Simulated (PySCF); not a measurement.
One ligand Y is varied and pulled off as a radical: Hf(OCH3)3–Y. All species are isolated molecules in the gas phase. One relaxed conformer stands for each flexible species; it need not be the lowest. Multiplicities are imposed; where one is given, others were not computed. Strings in code marks are SMILES.

These are B3LYP-D3(BJ)/def2-TZVP // r2SCAN-D4/def2-SVP (PySCF 2.14.0) values and carry that method's errors. B3LYP has the VWN-RPA correlation part, as in Gaussian. 

```csv
species,LUMO (eV),HOMO–LUMO gap (eV)
Y = Cl,-0.26,7.49
Y = F ([Hf(OCH3)3(F)]),-0.28,7.33
Y = OH,…,7.15
free radical NH2,–,–
free radical OCH3,–,–
```

Problem. Complete the blanks.

Solution. 
- Y = OH, LUMO (eV): -0.11
